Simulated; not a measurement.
System: C₄H₅, charge 0, multiplicity 2. SMILES: [CH]1C=CC1
Structure (B3LYP-D3(BJ)/def2-TZVP minimum search):
```
C
H 1 1.0930
H 1 1.0930 2 108.95
C 1 1.5309 2 115.73 3 132.45
H 4 1.0791 1 133.51 2 -64.61
C 4 1.3938 5 135.05 1 -180.00
H 6 1.0818 4 133.11 5 0.00
C 6 1.3938 7 133.11 4 180.00
H 8 1.0791 6 135.05 7 0.00
```
Charge 0, spin multiplicity 2.

Quantity: atomisation energy, in kcal/mol. Set-up: 6-31G* and kin with 6d, 5d where marked; no spin-orbit coupling; 6-311+G** with 5d; atomisation electronic, to ground-state atoms; valence correlation only; dispersion terms only where a functional's name holds one; LANL2DZ all-electron up to Ne; UHF or UKS for open shells; non-relativistic. First-principles rows: single points at B3LYP-D3(BJ) geometries. A UHF reference is markedly spin-contaminated in at least one set, which strains HF and MP2.

```tsv
level	program	atomisation energy (kcal/mol)
HF/STO-3G	unnamed code	817.0
HF/6-31G*	unnamed code	674.3
B3LYP/6-31G	unnamed code	879.9
B3LYP/6-31G*	unnamed code	899.5
PBE0/6-311+G**	unnamed code	911.3
MP2/STO-3G	unnamed code	902.7
MP2/LANL2DZ	unnamed code	759.9
r2SCAN-D4/def2-TZVPD	unnamed code + dftd4	910.7
```

No value to compare with is used here. The 7 habitual levels span 674.3 (HF/6-31G*) to 911.3 kcal/mol (PBE0/6-311+G**); r2SCAN-D4/def2-TZVPD gives 910.7.

The levels are drawn from those run, B3LYP/6-31G* more often than the rest, none by its result; runs whose electronic state is in doubt are left out.
